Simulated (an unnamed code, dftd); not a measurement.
Species: C4H5, charge 0, doublet. C4H5 (SMILES [CH]1CC1=C, doublet).
B3LYP-D3(BJ)/def2-TZVP minimum from the unnamed code:
```xyz
9

C     -0.0053    -0.0782     0.2567
C      0.2143    -0.7195    -0.9044
C     -0.0642     0.7377    -1.0065
C     -0.1166    -0.0650     1.6084
H      0.4355    -1.6249    -1.4394
H      0.7505     1.4246    -1.2346
H     -1.0319     1.0739    -1.3780
H      0.0155    -0.9720     2.1842
H     -0.3393     0.8482     2.1424
```
Charge 0, spin multiplicity 2.

Property: enthalpy of formation at 298 K (by atomisation, with harmonic B3LYP-D3(BJ) thermal terms and the atoms' measured values of the G2/97 table; no spin-orbit terms), in kcal/mol. Open shells are spin-unrestricted; no spin-orbit coupling. Cores are frozen in correlated methods. No relativity. Double hybrids freeze cores in their MP2 part. Where a partner has so few electrons that a lower coupled-cluster level is exact, that level stands in. The UHF reference of C4H5 (C=C1[CH]C1, doublet) is spin-contaminated (<S^2> up to 0.19 over the pure value in the sets run).

```
level                               program  enthalpy of formation at 298 K (kcal/mol)
---------------------------  --------------  -----------------------------------------
CAM-B3LYP-D3(BJ)/def2-TZVPD  unnamed + dftd3                                       86.2
CAM-B3LYP-D4/def2-TZVPD     unnamed + dftd4                                       86.1
B2PLYP/def2-TZVPD                   unnamed                                      100.3
B2GP-PLYP-D4/def2-TZVPD     unnamed + dftd4                                      102.1
CCSDT(Q)/cc-pVDZ                    unnamed                                      160.5
```
